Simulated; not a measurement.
Molecular dynamics of BH4NO

The input (input.yaml):

```yaml
crystal:
  periodic: [false, false, false]
  atoms:
    - { symbol: B, position_ang: [0.097355, -0.197182, 0.150892] }
    - { symbol: "N", position_ang: [-0.025248, 0.043836, 1.5273] }
    - { symbol: H, position_ang: [-0.916749, 0.131966, 1.993366] }
    - { symbol: H, position_ang: [0.779382, 0.144426, 2.135277] }
    - { symbol: O, position_ang: [1.3539, -0.300702, -0.390895] }
    - { symbol: H, position_ang: [1.32722, -0.465783, -1.338158] }
    - { symbol: H, position_ang: [-0.90436, -0.30846, -0.527681] }
basis:
  gaussian: { orbitals: def2-SVP }
hamiltonian:
  xc: r2scan
  dispersion: d4
md:
  timestep: 0.5
  n_steps: 150
  ensemble: nvt_nose_hoover
  temperature: 400.0
  initial_velocities: maxwell_boltzmann
  seed: 729094
```

Run as:

```bash
$ dft run input.yaml --threads 1 --pin off --max-ram 2048MiB --backend cpu --events-out ev --progress --plain --runs-dir out
```

It starts from a relaxed structure.

Output, in part (one step line in 6, the closing report, with atoms numbered from 0):

```
md step     0: t =     0.00 fs  T =   400.0 K  F+E_penalty+E_count = -4275.38428445 eV  E_kin = 0.258520 eV  conserved = -4275.12576446 eV  (25 SCF iters)
md step     6: t =     3.00 fs  T =   266.9 K  F+E_penalty+E_count = -4275.29710653 eV  E_kin = 0.172486 eV  conserved = -4275.12464144 eV  (29 SCF iters)
md step    12: t =     6.00 fs  T =    98.6 K  F+E_penalty+E_count = -4275.18748836 eV  E_kin = 0.063744 eV  conserved = -4275.12385289 eV  (29 SCF iters)
md step    18: t =     9.00 fs  T =   135.8 K  F+E_penalty+E_count = -4275.21279352 eV  E_kin = 0.087760 eV  conserved = -4275.12527354 eV  (29 SCF iters)
md step    24: t =    12.00 fs  T =   179.7 K  F+E_penalty+E_count = -4275.24059202 eV  E_kin = 0.116157 eV  conserved = -4275.12493308 eV  (29 SCF iters)
md step    30: t =    15.00 fs  T =   194.8 K  F+E_penalty+E_count = -4275.24896709 eV  E_kin = 0.125903 eV  conserved = -4275.12414275 eV  (29 SCF iters)
md step    36: t =    18.00 fs  T =   220.5 K  F+E_penalty+E_count = -4275.26571163 eV  E_kin = 0.142509 eV  conserved = -4275.12500918 eV  (29 SCF iters)
md step    42: t =    21.00 fs  T =   196.4 K  F+E_penalty+E_count = -4275.24938375 eV  E_kin = 0.126930 eV  conserved = -4275.12497278 eV  (29 SCF iters)
md step    48: t =    24.00 fs  T =   169.5 K  F+E_penalty+E_count = -4275.23045956 eV  E_kin = 0.109528 eV  conserved = -4275.12428627 eV  (29 SCF iters)
md step    54: t =    27.00 fs  T =   191.2 K  F+E_penalty+E_count = -4275.24366177 eV  E_kin = 0.123569 eV  conserved = -4275.12444654 eV  (29 SCF iters)
md step    60: t =    30.00 fs  T =   247.0 K  F+E_penalty+E_count = -4275.27886776 eV  E_kin = 0.159631 eV  conserved = -4275.12483127 eV  (29 SCF iters)
md step    66: t =    33.00 fs  T =   263.6 K  F+E_penalty+E_count = -4275.28782759 eV  E_kin = 0.170380 eV  conserved = -4275.12463755 eV  (29 SCF iters)
md step    72: t =    36.00 fs  T =   217.7 K  F+E_penalty+E_count = -4275.25599805 eV  E_kin = 0.140689 eV  conserved = -4275.12421985 eV  (29 SCF iters)
md step    78: t =    39.00 fs  T =   163.8 K  F+E_penalty+E_count = -4275.21989286 eV  E_kin = 0.105848 eV  conserved = -4275.12445937 eV  (29 SCF iters)
md step    84: t =    42.00 fs  T =   167.8 K  F+E_penalty+E_count = -4275.22171364 eV  E_kin = 0.108468 eV  conserved = -4275.12484094 eV  (29 SCF iters)
md step    90: t =    45.00 fs  T =   181.1 K  F+E_penalty+E_count = -4275.22816306 eV  E_kin = 0.117066 eV  conserved = -4275.12418490 eV  (25 SCF iters)
md step    96: t =    48.00 fs  T =   210.2 K  F+E_penalty+E_count = -4275.24477602 eV  E_kin = 0.135842 eV  conserved = -4275.12421117 eV  (29 SCF iters)
md step   102: t =    51.00 fs  T =   256.8 K  F+E_penalty+E_count = -4275.27354527 eV  E_kin = 0.165976 eV  conserved = -4275.12514159 eV  (28 SCF iters)
md step   108: t =    54.00 fs  T =   265.9 K  F+E_penalty+E_count = -4275.27652176 eV  E_kin = 0.171869 eV  conserved = -4275.12477989 eV  (26 SCF iters)
md step   114: t =    57.00 fs  T =   224.5 K  F+E_penalty+E_count = -4275.24586487 eV  E_kin = 0.145087 eV  conserved = -4275.12398076 eV  (27 SCF iters)
md step   120: t =    60.00 fs  T =   239.0 K  F+E_penalty+E_count = -4275.25367908 eV  E_kin = 0.154490 eV  conserved = -4275.12529147 eV  (30 SCF iters)
md step   126: t =    63.00 fs  T =   146.8 K  F+E_penalty+E_count = -4275.19159421 eV  E_kin = 0.094875 eV  conserved = -4275.12475199 eV  (25 SCF iters)
md step   132: t =    66.00 fs  T =   137.4 K  F+E_penalty+E_count = -4275.18260854 eV  E_kin = 0.088801 eV  conserved = -4275.12388865 eV  (29 SCF iters)
md step   138: t =    69.00 fs  T =   269.9 K  F+E_penalty+E_count = -4275.26633145 eV  E_kin = 0.174422 eV  conserved = -4275.12504632 eV  (27 SCF iters)
md step   144: t =    72.00 fs  T =   283.2 K  F+E_penalty+E_count = -4275.27116427 eV  E_kin = 0.183058 eV  conserved = -4275.12509377 eV  (26 SCF iters)
md step   150: t =    75.00 fs  T =   184.4 K  F+E_penalty+E_count = -4275.20249216 eV  E_kin = 0.119145 eV  conserved = -4275.12394118 eV  (25 SCF iters)
Total energy: -4275.20250045 eV, -157.1107940553 hartree
Atom 0 at     0.091460    -0.175734     0.161390 Å, force    -0.265970    -0.852279    -1.502400 eV/Å
Atom 1 at    -0.029632     0.029895     1.535090 Å, force     0.776248     0.071587    -0.874837 eV/Å
Atom 2 at    -0.905834     0.092956     1.994009 Å, force    -0.667350     0.214313     0.563740 eV/Å
Atom 3 at     0.804736     0.281070     2.031942 Å, force     0.219547     0.027421     0.687646 eV/Å
Atom 4 at     1.348126    -0.300609    -0.398721 Å, force     0.597844    -0.119354    -0.711740 eV/Å
Atom 5 at     1.529725    -0.571233    -1.338559 Å, force    -0.982378     0.555786     1.589371 eV/Å
Atom 6 at    -0.927349    -0.338411    -0.521208 Å, force     0.322059     0.102526     0.248220 eV/Å
Dipole moment:    -0.007614     0.030999     0.051660 e Å
```

All steps were run. The conserved energy stayed within 0.31 meV per atom of its start (net change 0.26 meV per atom), so the integration is sound. The mean temperature of the second half is 48 % below the set value. A run of 0.075 ps of so small a system gives no equilibrium averages.

The same pairs are bonded in the first frame and the last. Pairs count as bonded within 1.25 times the sum of covalent radii (0.12 Å more for H–H).

Last frame:

```xyz
7
Properties=species:S:1:pos:R:3
B 0.091 -0.176 0.161
N -0.030 0.030 1.535
H -0.906 0.093 1.994
H 0.805 0.281 2.032
O 1.348 -0.301 -0.399
H 1.530 -0.571 -1.339
H -0.927 -0.338 -0.521
```

The run took 5.2 min on 1 thread of Arm Neoverse V1, on a shared host, peak memory 0.11 GiB.
